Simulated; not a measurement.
Breaking the Cl1–O2 bond in ClO (multiplicity 2 held). Energies count from the point at 1.580 Å.


Signs of static correlation in cc-pV(T+d)Z, from runs.

| R (Å) | T1 of restricted CCSD | ⟨S²⟩ of UHF | largest double amplitude of restricted CCSD |
|---|---|---|---|
| 1.264 | 0.014 | 0.771 | 0.045 |
| 1.422 | 0.035 | 0.771 | 0.051 |
| 1.580 | 0.045 | 0.768 | 0.063 |
| 1.738 | 0.042 | 0.834 | 0.106 |
| 1.896 | 0.036 | … | … |
| 2.133 | 0.038 | 1.545 | 0.241 |
| 2.370 | 0.080 | 1.673 | 0.292 |
| 2.765 | 0.199 | 1.745 | 0.135 |
| 3.159 | 0.249 | 1.767 | 0.083 |
| 3.633 | 0.270 | 1.767 | 0.099 |
| 4.265 | 0.278 | 1.767 | 0.109 |
| 5.055 | 0.281 | 1.767 | 0.111 |
| 6.319 | 0.281 | 1.767 | 0.111 |

Problem. What belongs in the gaps?

Solution. 
- 1.896, ⟨S²⟩ of UHF: 1.216
- 1.896, largest double amplitude of restricted CCSD: 0.158

Doubts at one or more of the structures used: a restricted determinant that unrestricted orbitals would lower (RO-CCSD(T)/cc-pV(T+d)Z); other coupled-cluster roots lie near (RO-CCSD(T)/cc-pV(T+d)Z); T1 above 0.05 (RO-CCSD(T)/cc-pV(T+d)Z, U-CCSD(T)/cc-pV(T+d)Z); a spin-contaminated determinant (U-CCSD(T)/cc-pV(T+d)Z).
